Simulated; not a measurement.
# hcp Re

The numbers are results of PBE (PAW), not measurements.

Numerical settings: plane-wave cutoff 500 eV, 12×12×1 k mesh (along the axes of the cell as run), Fermi–Dirac smearing 0.1 eV, scalar-relativistic PAW data made under PBE.

Cell: relaxed at this level.

- surface energy of the (11-20) face = 3.13 J/m²
- work function of the (11-20) face = 4.50 eV

The slab of 20 atoms is relaxed and unreconstructed.

Spin–orbit coupling is not included.

The computed numbers hold no vibrational or temperature effects.

Cost on a shared machine: roughly 90 core-minutes.
